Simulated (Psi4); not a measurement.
# C4H9Cl (1-chlorobutane) at BHLYP/6-31G(d) (spherical functions)

What is the energy change on altering one bond length of C4H9Cl (1-chlorobutane) at BHLYP/6-31G* (spherical functions)? 

Program for the calculation: Psi4 1.11.

3 further runs of the same task are left out: 1 that didn't finish, 2 set aside as unsound or not needed.

## 1. The system as given

C4H9Cl: 14 atoms, total charge 0, spin state singlet. As SMILES, `CCCCCl`. Geometry: relaxed at PBE0-D4/def2-TZVP. This is one conformer, not always the lowest.

Bond lengths: C1–C2 1.518 Å, C2–C3 1.519 Å, C3–C4 1.510 Å, C4–Cl5 1.790 Å, C1–H6 1.094 Å, C1–H7 1.093 Å, C1–H8 1.092 Å, C2–H9 1.094 Å, C2–H10 1.096 Å, C3–H11 1.095 Å, C3–H12 1.098 Å, C4–H13 1.091 Å, C4–H14 1.089 Å. Some angles: C1–C2–C3 112.5°, C2–C3–C4 114.4°, C3–C4–Cl5 112.2°, C1–C2–H9 109.9°, C1–C2–H10 109.8°, C3–C2–H9 109.1°, C3–C2–H10 109.1°, C2–C1–H6 111.4°, C2–C1–H7 111.1°, C2–C1–H8 111.4°.

## 2. Energy and gradient at BHLYP/6-31G(d) (spherical functions)

The input, c4h9cl_ase.py:

```python
import numpy as np
from ase.calculators.psi4 import Psi4
from ase import Atoms

a = Atoms(['C', 'C', 'C', 'C', 'Cl', 'H', 'H', 'H', 'H', 'H', 'H', 'H', 'H', 'H'], positions=[
    [-1.524400, 0.759500, 0.972100],
    [-0.619100, 0.408500, -0.195200],
    [0.553200, -0.463500, 0.220100],
    [1.473800, -0.851500, -0.912800],
    [2.323200, 0.561500, -1.610000],
    [-1.939800, -0.138700, 1.438100],
    [-0.976300, 1.307300, 1.743600],
    [-2.360800, 1.385100, 0.653500],
    [-0.238300, 1.323100, -0.658700],
    [-1.195700, -0.111200, -0.969500],
    [1.135500, 0.036600, 1.001100],
    [0.177600, -1.396000, 0.661200],
    [0.925600, -1.313600, -1.734800],
    [2.252500, -1.536300, -0.579900],
])
calc = Psi4(atoms=a, method='bhhlyp', basis='6-31G*', memory='1600MB', num_threads=1, charge=0, multiplicity=1, label='calc', reference='rks')
calc.psi4.set_options({'puream': True, 'e_convergence': 1e-09, 'd_convergence': 1e-08, 'scf_type': 'pk', 'dft_radial_points': 99, 'dft_spherical_points': 590})
a.calc = calc

forces = a.get_forces()
print(f'energy: {a.get_potential_energy():.6f} eV')
print('forces / eV A^-1')
print(np.round(forces, 5))
```

Started as:

```bash
$ python c4h9cl_ase.py
```

calc.dat:

```text
[...]
  Running in c1 symmetry.
[...]
  Nuclear repulsion =  225.422265171395651
[...]
  Multiplicity = 1
[...]
  Nalpha       = 25
  Nbeta        = 25
[...]
    Number of basis functions: 92
[...]
   @RKS iter   1:  -617.73292698779971   -4.19552e-01   6.33134e-03 ADIIS/DIIS
[...]
   @RKS iter  11:  -617.92544806264448   -1.81899e-12   3.96067e-09 DIIS
[...]
    Orbital Energies [Eh]
    ---------------------
    Doubly Occupied:
       1A   -102.771980     2A    -10.644017     3A    -10.593382
       4A    -10.582257     5A    -10.573900     6A     -9.863592
       7A     -7.515104     8A     -7.508038     9A     -7.507940
      10A     -0.974570    11A     -0.900891    12A     -0.822019
      13A     -0.726983    14A     -0.671228    15A     -0.554374
      16A     -0.533173    17A     -0.511132    18A     -0.489107
      19A     -0.455484    20A     -0.430820    21A     -0.414875
      22A     -0.400597    23A     -0.392907    24A     -0.349861
      25A     -0.347102
[...]
  @RKS Final Energy:  -617.92544806264448
   => Energetics <=
    Nuclear Repulsion Energy =            225.4222651713956509
    One-Electron Energy =               -1293.9090064857334710
    Two-Electron Energy =                 478.0820735445070113
    DFT Exchange-Correlation Energy =     -27.5207802928135301
    Empirical Dispersion Energy =           0.0000000000000000
    VV10 Nonlocal Energy =                  0.0000000000000000
    Total Energy =                       -617.9254480626444774
[...]
 Multipole Moments:
 ------------------------------------------------------------------------------------
     Multipole            Electronic (a.u.)      Nuclear  (a.u.)        Total (a.u.)
 ------------------------------------------------------------------------------------
 L = 1.  Multiply by 2.5417464519 to convert [e a0] to [Debye]
 Dipole X            :         10.0655762          -10.5497693           -0.4841931
 Dipole Y            :          1.7607005           -2.3539118           -0.5932113
 Dipole Z            :         -6.9327141            7.3216553            0.3889412
 Magnitude           :                                                    0.8588469
[...]
  -Total Gradient:
     Atom            X                  Y                   Z
    ------   -----------------  -----------------  -----------------
       1        0.003135893804    -0.001141565710    -0.004180025114
       2        0.000883580324    -0.002267157431     0.006037614170
       3       -0.000646963106     0.002304481365    -0.006843368043
       4       -0.000446457939     0.007863747951     0.002472486410
       5       -0.002957763253    -0.003689093993     0.002224714911
       6       -0.001224402893    -0.002861194537     0.001473577387
       7        0.001773324793     0.001667790433     0.002370936661
       8       -0.002582663058     0.001955460841    -0.000886760224
       9        0.001905370497     0.003118604776    -0.001904722066
      10       -0.001696482667    -0.001811273699    -0.002709839780
      11        0.002120529519     0.001868796251     0.002816451469
      12       -0.001415549808    -0.003262959988     0.001613972462
[...]
```

Standard output:

```text
energy: -16814.607902 eV
forces / eV A^-1
[[-0.16125  0.0587   0.21495]
 [-0.04544  0.11658 -0.31047]
 [ 0.03327 -0.1185   0.3519 ]
 [ 0.02296 -0.40437 -0.12714]
 [ 0.15209  0.1897  -0.1144 ]
 [ 0.06296  0.14713 -0.07577]
 [-0.09119 -0.08576 -0.12192]
 [ 0.13281 -0.10055  0.0456 ]
 [-0.09798 -0.16037  0.09794]
 [ 0.08724  0.09314  0.13935]
 [-0.10904 -0.0961  -0.14483]
 [ 0.07279  0.16779 -0.08299]
 [ 0.11898  0.07273  0.1925 ]
 [-0.17829  0.11991 -0.06464]]
```

Wall time 51 s (1 thread of Intel Xeon Platinum 8488C (Sapphire Rapids), shared host); peak memory 0.96 GiB.

## 3. The distorted shape: the energy at BHLYP/6-31G(d) (spherical functions)

The input, job.json:

```json
{
  "schema_name": "qcschema_input",
  "schema_version": 1,
  "molecule": {
    "schema_name": "qcschema_molecule",
    "schema_version": 2,
    "symbols": ["C", "C", "C", "C", "Cl", "H", "H", "H", "H", "H", "H", "H", "H", "H"],
    "geometry": [-2.64519139, 1.94447338, 1.57280772, -0.93442233, 1.28117951, -0.63306959, 1.28090361, -0.36666167, 0.15173367, 3.02058548, -1.09987541, -1.98913706, 4.62571885, 1.57030761, -3.30665411, -3.66569074, -0.26210501, 2.71761514, -1.6094325, 2.97966535, 3.03073142, -4.22575832, 3.12668604, 0.97074097, -0.21481462, 3.00952302, -1.50895765, -2.02403841, 0.29908884, -2.09628453, 2.38129113, 0.57839036, 1.62760977, 0.57112248, -2.12883128, 0.98529186, 1.98463762, -1.97311785, -3.54249193, 4.49211521, -2.39395986, -1.36004723],
    "molecular_charge": 0,
    "molecular_multiplicity": 1,
    "fix_symmetry": "c1",
    "fix_com": true,
    "fix_orientation": true
  },
  "driver": "energy",
  "model": {
    "method": "bhhlyp",
    "basis": "6-31G*"
  },
  "keywords": {
    "puream": true,
    "e_convergence": 1e-09,
    "d_convergence": 1e-08,
    "scf_type": "pk",
    "dft_radial_points": 99,
    "dft_spherical_points": 590,
    "scf_properties": ["MAYER_INDICES", "LOWDIN_CHARGES", "DIPOLE"]
  }
}
```

Started as:

```bash
$ psi4 --qcschema job.json -n 1 --memory 1600MB
```

stdout:

```text
[...]
  Running in c1 symmetry.
[...]
  Nuclear repulsion =  224.315984021202212
[...]
  Multiplicity = 1
[...]
  Nalpha       = 25
  Nbeta        = 25
[...]
    Number of basis functions: 92
[...]
   @RKS iter   1:  -617.68749756603472   -5.12303e-01   6.31009e-03 ADIIS/DIIS
[...]
   @RKS iter  11:  -617.88570229273341   -3.86535e-12   4.38917e-09 DIIS
[...]
    Orbital Energies [Eh]
    ---------------------
    Doubly Occupied:
       1A   -102.773144     2A    -10.645009     3A    -10.607474
       4A    -10.594402     5A    -10.587242     6A     -9.864774
       7A     -7.516278     8A     -7.509222     9A     -7.509125
      10A     -0.975822    11A     -0.900930    12A     -0.818859
      13A     -0.721432    14A     -0.669223    15A     -0.552491
      16A     -0.534986    17A     -0.514628    18A     -0.478512
      19A     -0.456875    20A     -0.421471    21A     -0.414619
      22A     -0.401957    23A     -0.376392    24A     -0.350912
      25A     -0.347267
[...]
  @RKS Final Energy:  -617.88570229273341
   => Energetics <=
    Nuclear Repulsion Energy =            224.3159840212022118
    One-Electron Energy =               -1291.6361829087595652
    Two-Electron Energy =                 476.9059010728307157
    DFT Exchange-Correlation Energy =     -27.4714044780067823
    Empirical Dispersion Energy =           0.0000000000000000
    VV10 Nonlocal Energy =                  0.0000000000000000
    Total Energy =                       -617.8857022927334128
[...]
 Multipole Moments:
 ------------------------------------------------------------------------------------
     Multipole            Electronic (a.u.)      Nuclear  (a.u.)        Total (a.u.)
 ------------------------------------------------------------------------------------
 L = 1.  Multiply by 2.5417464519 to convert [e a0] to [Debye]
 Dipole X            :        -81.0642070           80.6579045           -0.4063025
 Dipole Y            :        -40.9685235           40.4852638           -0.4832597
 Dipole Z            :         61.0795457          -60.7749036            0.3046421
 Magnitude           :                                                    0.7010196
[...]
```

The result, in JSON:

```text
{
 "driver": "energy",
 "model": {
  "method": "bhhlyp",
  "basis": "6-31G*"
 },
 "success": true,
 "return_result": -617.8857022927334,
 "properties": {
  "calcinfo_nbasis": 92,
  "calcinfo_nmo": 92,
  "calcinfo_nalpha": 25,
  "calcinfo_nbeta": 25,
  "calcinfo_natom": 14,
  "nuclear_repulsion_energy": 224.3159840212022,
  "return_energy": -617.8857022927334,
  "scf_one_electron_energy": -1291.6361829087596,
  "scf_two_electron_energy": 476.9059010728307,
  "scf_xc_energy": -27.471404478006782,
  "scf_dipole_moment": [-0.4063025097455579, -0.4832596536117748, 0.3046420699334291],
  "scf_total_energy": -617.8857022927334,
  "scf_iterations": 11
 }
}
```

Run time: 53 s. Hardware: 1 thread of Intel Xeon Platinum 8488C (Sapphire Rapids), shared host; peak memory 0.96 GiB.

## 4. Results

Level: BHLYP/6-31G* (spherical functions).

```
                                                         quantity          value
                                        first shape: total energy  -617.92545 Eh
                                       first shape: dipole moment         2.18 D
                                         first shape: HOMO energy       -9.45 eV
                                         first shape: LUMO energy        2.58 eV
                                       first shape: HOMO–LUMO gap       12.02 eV
                            first shape: largest force on an atom     0.425 eV/Å
                                    distorted shape: total energy  -617.88570 Eh
                                   distorted shape: dipole moment         1.78 D
                                     distorted shape: HOMO energy       -9.45 eV
                                     distorted shape: LUMO energy        2.54 eV
                                   distorted shape: HOMO–LUMO gap       11.99 eV
energy change with the C1–H6 bond stretched from 1.094 to 1.422 Å       1.082 eV
```

With the C1–H6 bond stretched from 1.094 to 1.422 Å the energy rises by 1.08 eV (25 kcal/mol). The first shape isn't relaxed at this level, so the change isn't measured from a minimum. The largest force (first shape) is 0.42 eV/Å: the shape isn't a stationary point for this species at this level.
